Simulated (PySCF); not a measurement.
Stepwise substitution at one centre (C Br-H). Isolated molecules, 0 K electronic values unless said otherwise. Strings in code marks are SMILES.

The HOMO–LUMO gap from two functionals at the same geometries (ωB97X-D3(BJ)/def2-TZVP), both in PySCF: PBE-D3(BJ)/def2-TZVP and ωB97X-D3(BJ)/def2-TZVP. 

```csv
species,PBE-D3(BJ)/def2-TZVP (eV),ωB97X-D3(BJ)/def2-TZVP (eV)
0 of 4 Br replaced by H (`BrC(Br)(Br)Br`),3.60,10.44
1 of 4 Br replaced by H (`BrC(Br)Br`),4.14,10.98
2 of 4 Br replaced by H,4.99,11.82
4 of 4 Br replaced by H,10.35,17.12
```

Over these rows, drawn at random from the members with no instability flagged (it was tested for open shells, ions and some series alone), PBE minus ωB97X-D3(BJ): mean -6.82 eV, from -6.84 eV to -6.77 eV.
